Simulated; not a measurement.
in.yaml

```yaml
crystal:
  periodic: [false, false, false]
  atoms:
    - {symbol: Co, position_ang: [0.000000, 0.000000, 0.000000]}
    - {symbol: Ge, position_ang: [0.000000, 0.000000, 2.312000]}
basis:
  gaussian: {orbitals: def2-SVP}
total_charge: 1
magnetization: {spin_polarized: false, initial_magnetization: 4}
correlation: {method: ccsdt_q, electrons: outside_noble_gas}
```

```sh
$ dft run in.yaml --threads 1 --pin off --events-out ev --progress --plain --max-ram 2393MiB
```

The program prints:

```
1044 factors; integrals over basis functions are off by at most 1.4e-7 eV
mean field evaluation 1: about -94004.6726 eV, gradient 1.1e2 eV
mean field evaluation 2: about -94004.8118 eV, gradient 1.1e2 eV
mean field evaluation 4: about -94023.9760 eV, gradient 6.7e1 eV
mean field evaluation 8: about -94041.9141 eV, gradient 3.4e0 eV
mean field evaluation 16: about -94042.1324 eV, gradient 3.3e-6 eV
mean field evaluation 32: about -94042.6504 eV, gradient 1.0e0 eV
mean field evaluation 64: about -94031.1518 eV, gradient 4.3e0 eV
mean field evaluation 96: about -93920.0386 eV, gradient 1.1e2 eV
mean field evaluation 128: about -94042.1307 eV, gradient 1.5e-4 eV
mean field evaluation 160: about -94042.1307 eV, gradient 1.1e-4 eV
...
mean field -94043.00884565 eV, -3456.0168304369 hartree, gradient 7.1e-10 eV, S^2 6.000000; 37 other end points of the search recorded, 0 dependent functions left out
...
determinant -94043.00884565 eV, -3456.0168304369 hartree, with singles and doubles -94049.08295738 eV, -3456.2400499258 hartree
determinant -94043.00881784 eV, -3456.0168294149 hartree, with singles and doubles -94049.08284003 eV, -3456.2400456130 hartree
determinant -94042.97723201 eV, -3456.0156686568 hartree, with singles and doubles -94048.99089242 eV, -3456.2366666007 hartree
determinant -94042.96064223 eV, -3456.0150589939 hartree, with singles and doubles -94048.99240320 eV, -3456.2367221209 hartree
determinant -94042.86860761 eV, -3456.0116767839 hartree, with singles and doubles -94048.78134044 eV, -3456.2289657074 hartree
determinant -94042.86741745 eV, -3456.0116330463 hartree, with singles and doubles -94048.77934711 eV, -3456.2288924539 hartree
determinant -94042.65554657 eV, -3456.0038469351 hartree, with singles and doubles -94048.88017719 eV, -3456.2325978910 hartree
determinant -94042.58119983 eV, -3456.0011147426 hartree, with singles and doubles -94048.84704016 eV, -3456.2313801279 hartree
determinant -94042.48904478 eV, -3455.9977281070 hartree, with singles and doubles -94048.73897151 eV, -3456.2274086783 hartree
determinant -94042.13241003 eV, -3455.9846220218 hartree, with singles and doubles -94048.95972974 eV, -3456.2355213935 hartree
determinant -94042.13070702 eV, -3455.9845594374 hartree, with singles and doubles -94048.95617621 eV, -3456.2353908038 hartree
determinant -94042.12625716 eV, -3455.9843959080 hartree, with singles and doubles -94049.01157840 eV, -3456.2374267966 hartree
determinant -94041.94402691 eV, -3455.9776990699 hartree, with singles and doubles -94047.69920676 eV, -3456.1891980284 hartree
determinant -94041.87848654 eV, -3455.9752905056 hartree, with singles and doubles -94047.61709062 eV, -3456.1861803158 hartree
determinant -94041.65841157 eV, -3455.9672028996 hartree, with singles and doubles -94047.35190188 eV, -3456.1764348095 hartree
determinant -94041.51818406 eV, -3455.9620496339 hartree, with singles and doubles -94047.41854851 eV, -3456.1788840278 hartree
determinant -94041.51618552 eV, -3455.9619761889 hartree, with singles and doubles -94047.46555569 eV, -3456.1806115099 hartree
determinant -94041.22043614 eV, -3455.9511075997 hartree, with singles and doubles -94047.48925799 eV, -3456.1814825535 hartree
determinant -94041.14106545 eV, -3455.9481907805 hartree, with singles and doubles -94047.57902019 eV, -3456.1847812534 hartree
determinant -94040.78915919 eV, -3455.9352584639 hartree, with singles and doubles -94046.62101456 eV, -3456.1495751957 hartree
determinant -94040.48668339 eV, -3455.9241426833 hartree, with singles and doubles -94046.50441654 eV, -3456.1452902976 hartree
determinant -94040.25638540 eV, -3455.9156793881 hartree, with singles and doubles -94046.27973441 eV, -3456.1370333816 hartree
determinant -94043.00884565 eV, -3456.0168304369 hartree, with singles and doubles -94049.22518430 eV, -3456.2452766685 hartree
determinant -94043.00881784 eV, -3456.0168294149 hartree, with singles and doubles -94049.22508714 eV, -3456.2452730980 hartree
determinant -94042.97723201 eV, -3456.0156686568 hartree, with singles and doubles -94049.14257288 eV, -3456.2422407547 hartree
determinant -94042.96064223 eV, -3456.0150589939 hartree, with singles and doubles -94049.09773587 eV, -3456.2405930250 hartree
determinant -94042.86860761 eV, -3456.0116767839 hartree, with singles and doubles -94048.78649556 eV, -3456.2291551547 hartree
determinant -94042.86741745 eV, -3456.0116330463 hartree, with singles and doubles -94048.78204546 eV, -3456.2289916167 hartree
determinant -94042.65554657 eV, -3456.0038469351 hartree, with singles and doubles -94049.02054886 eV, -3456.2377564549 hartree
determinant -94042.58119983 eV, -3456.0011147426 hartree, with singles and doubles -94049.11972130 eV, -3456.2414009747 hartree
determinant -94042.48904478 eV, -3455.9977281070 hartree, with singles and doubles -94048.98310118 eV, -3456.2363802780 hartree
determinant -94042.13241003 eV, -3455.9846220218 hartree, with singles and doubles -94048.97428571 eV, -3456.2360563154 hartree
determinant -94042.13070702 eV, -3455.9845594374 hartree, with singles and doubles -94048.96890726 eV, -3456.2358586609 hartree
determinant -94042.12625716 eV, -3455.9843959080 hartree, with singles and doubles -94049.09411753 eV, -3456.2404600535 hartree
determinant -94041.83007434 eV, -3455.9735113902 hartree, with singles and doubles -94049.11642739 eV, -3456.2412799257 hartree
determinant -94041.83007434 eV, -3455.9735113902 hartree, with singles and doubles -94049.16413736 eV, -3456.2430332348 hartree
23 core orbitals not correlated: weight in the atoms' cores, before any rotation towards them, 1.000 or more for the frozen orbitals, at most 0.000 for the correlated occupied ones
reference -94041.83007434 eV, -3455.9735113902 hartree; 8, 4 occupied and 32, 36 virtual orbitals, 1044 factors
second order -7.00685007 eV of doubles, -0.11183535 eV of singles
...
cycle   2  -7.75799863 eV  change   -2.0e-7 eV  update   2.5e-6
cycle   3  -7.75799922 eV  change   -5.9e-7 eV  update   2.3e-6
cycle   4  -7.75800023 eV  change   -1.0e-6 eV  update   2.3e-6
cycle   5  -7.75800211 eV  change   -1.9e-6 eV  update   2.1e-6
cycle   6  -7.75800494 eV  change   -2.8e-6 eV  update   2.0e-6
cycle   7  -7.75800546 eV  change   -5.2e-7 eV  update   1.5e-6
cycle   8  -7.75800538 eV  change    8.4e-8 eV  update   1.4e-6
cycle   9  -7.75800494 eV  change    4.4e-7 eV  update   1.2e-6
cycle  10  -7.75800471 eV  change    2.4e-7 eV  update   1.1e-6
cycle  11  -7.75800396 eV  change    7.4e-7 eV  update   1.0e-6
perturbative correction -0.02527649 eV, -0.0009288938 hartree
Total energy: -94049.61335479 eV, -3456.2595416710 hartree
```

The determinant lies 1.18 eV above the lowest one of its kind in the log. The T1 diagnostic is 0.070.

Ran on 1 thread of Intel Xeon 6975P-C, shared host: 3.7 min wall, 1.1 GiB peak host memory.
